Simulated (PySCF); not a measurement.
# CH2FO (SMILES [O]CF) at 6 levels

We compute a comparison of 6 runs (U-r2SCAN/STO-6G, U-wB97X-V/STO-6G, UB2PLYP/STO-6G, UMP2/STO-6G, NEVPT2(3,3)/STO-6G, FCI/STO-6G) of CH2FO. The job is set up through a Python script.

The calculation is run with PySCF 2.14.0.

12 further runs of the same task are left out: 6 that didn't finish, 6 set aside as unsound or not needed.

## Step 1: Starting point

CH2FO: 5 atoms, total charge 0, spin state doublet. SMILES: `[O]CF`. The C2–F3 distance was set to 2.065 Å, away from the relaxed value. At this shape a bond of the SMILES string is far longer than usual.

Bond lengths: O1–C2 1.303 Å, C2–H4 1.109 Å, C2–H5 1.109 Å. Angles: O1–C2–H4 109.4°, O1–C2–H5 109.4°, H4–C2–H5 107.3°. A long bond or contact: C2–F3 2.065 Å.

## Step 2: A single-point energy at U-r2SCAN/STO-6G (run 1)

The input, start.xyz:

```xyz
5
CH2FO
O     -1.680275     0.283904     0.214883
C     -0.567175     0.068904    -0.428117
F      1.105500    -0.174700     0.757200
H     -0.670475    -0.843596    -1.050317
H     -0.368075     0.916704    -1.115417
```

The input, calc.py:

```python
from pyscf import gto, dft

mol = gto.M(
    atom='start.xyz',
    max_memory=1860,
    verbose=4,
    basis='sto-6g',
    spin=1,
)

mf = dft.UKS(mol)
mf.xc = 'r2scan'
mf.grids.level = 5
mf.conv_tol = 1e-10
mf.kernel()
if not mf.converged:
    mf = mf.newton().run(mf.mo_coeff, mf.mo_occ)

energy = mf.e_tot
print(f'total energy: {energy:.8f} hartree')
```

Command:

```console
$ OMP_NUM_THREADS=1 python calc.py
```

Output:

```text
PySCF version 2.14.0

[... 139 lines left out ...]
converged SCF energy = -213.185221139766  <S^2> = 0.75457712  2S+1 = 2.0045719
total energy: -213.18522114 hartree
```

It took 23 s on 1 thread of AMD EPYC 7R43 (Zen 3), shared host; peak memory 0.21 GiB.

## Step 3: The energy at U-wB97X-V/STO-6G (run 2)

The input, run.py:

```python
from pyscf import gto, dft

molecule = gto.M(
    atom=[
    ('O', (-1.680275, 0.283904, 0.214883)),
    ('C', (-0.567175, 0.068904, -0.428117)),
    ('F', (1.105500, -0.174700, 0.757200)),
    ('H', (-0.670475, -0.843596, -1.050317)),
    ('H', (-0.368075, 0.916704, -1.115417)),
],
    max_memory=1860,
    basis='sto-6g',
    verbose=3,
    spin=1,
)

calc0 = dft.UKS(molecule)
calc0.xc = 'wb97x-v'
calc0.grids.level = 5
calc0.nlcgrids.level = 1
calc0.conv_tol = 1e-10
calc0.kernel()
if not calc0.converged:
    calc0 = calc0.newton().run(calc0.mo_coeff, calc0.mo_occ)

etot = calc0.e_tot
print('Final energy', etot)
```

Command:

```console
$ OMP_NUM_THREADS=1 python run.py
```

Output:

```text
converged SCF energy = -213.163423291774  <S^2> = 0.76095966  2S+1 = 2.0109298
Final energy -213.16342329177382
```

Run time: 47 s. Hardware: 1 thread of AMD EPYC 7R43 (Zen 3), shared host; peak memory 0.2 GiB.

## Step 4: The energy at UB2PLYP/STO-6G (run 3)

The input, mol.xyz:

```xyz
5

O     -1.680275     0.283904     0.214883
C     -0.567175     0.068904    -0.428117
F      1.105500    -0.174700     0.757200
H     -0.670475    -0.843596    -1.050317
H     -0.368075     0.916704    -1.115417
```

The input, input.py:

```python
from pyscf import gto, dft, mp

mol = gto.M(
    atom='mol.xyz',
    max_memory=1860,
    verbose=3,
    spin=1,
    basis='sto-6g',
)

mf = dft.UKS(mol, xc='0.53*HF + 0.47*B88, 0.73*LYP')
mf.grids.level = 5
mf.conv_tol = 1e-10
mf.kernel()
if not mf.converged:
    mf = mf.newton().run(mf.mo_coeff, mf.mo_occ)

pt = mp.MP2(mf, frozen=3).run()
etot = mf.e_tot + 0.27 * pt.e_corr
print('PT2 part  %.8f' % (0.27 * pt.e_corr))
print('Final energy', etot)
```

Command:

```console
$ OMP_NUM_THREADS=1 python input.py
```

Output:

```text
converged SCF energy = -212.892413238799  <S^2> = 0.75620761  2S+1 = 2.006198
E(UMP2) = -213.089515950356  E_corr = -0.197102711556389
E(SCS-UMP2) = -213.112289031382  E_corr = -0.219875792583168
PT2 part  -0.05321773
Final energy -212.94563097091952
```

Wall time 7.8 s (1 thread of AMD EPYC 7R43 (Zen 3), shared host); peak memory 0.19 GiB.

Runs 4 to 5 aren't shown in full; the table further down has their settings and results.

## Step 5: The energy at FCI/STO-6G (run 6)

The input, run.py:

```python
from pyscf import gto, scf, mcscf

mol = gto.Mole()
mol.atom = '''
O   -1.680275   0.283904   0.214883
C   -0.567175   0.068904  -0.428117
F    1.105500  -0.174700   0.757200
H   -0.670475  -0.843596  -1.050317
H   -0.368075   0.916704  -1.115417
'''
mol.spin = 1
mol.basis = 'sto-6g'
mol.verbose = 4
mol.max_memory = 1860
mol.build()

hf = scf.ROHF(mol)
hf.conv_tol = 1e-10
hf.kernel()
if not hf.converged:
    hf = hf.newton().run(hf.mo_coeff, hf.mo_occ)

cas = mcscf.CASCI(hf, hf.mo_coeff.shape[-1] - 3, (mol.nelec[0] - 3, mol.nelec[1] - 3))  # full CI above the frozen core
cas.fix_spin_(ss=0.75)
cas.kernel()
e_tot = cas.e_tot
print('E = %.10f Eh' % e_tot)
```

Command:

```console
$ OMP_NUM_THREADS=1 python run.py
```

Output:

```text
PySCF version 2.14.0

[... 71 lines left out ...]
converged SCF energy = -212.227632103467
[... 1 line left out ...]
******** <class 'pyscf.mcscf.casci.CASCI'> ********
CAS (10e+9e, 14o), ncore = 3, nvir = 0
natorb = False
canonicalization = True
sorting_mo_energy = False
******** <class 'pyscf.fci.addons.SpinPenaltyFCISolver'> ********
max. cycles = 200
conv_tol = 1e-08
davidson only = True
linear dependence = 1e-12
level shift = 0.001
max iter space = 12
nroots = 1
pspace_size = 400
spin = None
Density matrix diagonal elements [1.99648791 1.99465047 1.98202852 1.97032718 1.92977163 1.79119761
 1.99957767 1.01195523 1.42555765 1.97627567 0.82963016 0.02689347
 0.03440832 0.03123852]
CASCI converged
CASCI E = -212.451199290300  E(CI) = -80.4110968647458  S^2 = 0.7500000
E = -212.4511992903 Eh
```

Wall time 79 s (1 thread of AMD EPYC 7R43 (Zen 3), shared host); peak memory 0.55 GiB.

## Step 6: Overview of the runs

```tsv
run	level	nlc grid	frozen core orbitals	energy (Eh)	dipole moment (D) of the reference	HOMO energy (eV)	LUMO energy (eV)	wall time
1	U-r2SCAN/STO-6G	–	–	-213.185221	1.45	-2.85	-2.66	23 s
2	U-wB97X-V/STO-6G	1	–	-213.163423	2.01	-6.40	1.30	47 s
3	UB2PLYP/STO-6G	–	3	-212.945631	2.01	-5.62	1.73	7.8 s
4	UMP2/STO-6G	–	3	-212.366075	2.06	-7.53	5.24	0.87 s
5	NEVPT2(3,3)/STO-6G	–	–	-212.409319	2.06	–	–	1.1 s
6	FCI/STO-6G	–	3	-212.451199	2.06	–	–	79 s
```

## Step 7: What came out

```
                                          quantity          value
                               run 6: total energy  -212.45120 Eh
       run 6: dipole moment (Hartree–Fock density)         2.06 D
run 6: correlation energy (3 core orbitals frozen)     -223.6 mEh
```

What this shows: Against full CI in this basis: UMP2 +85.1 mEh. Over runs 1, 2, 3 the dipole moment (its size) runs from 1.45 D (U-r2SCAN/STO-6G) to 2.01 D (UB2PLYP/STO-6G). A double hybrid's value is that of its SCF part. Totals of different functionals can't be ranked against each other. In runs 1, 2, 3, 4, 5, 6 the basis is minimal, so the values are rough. All runs together took 2.6 min, the longest 79 s.
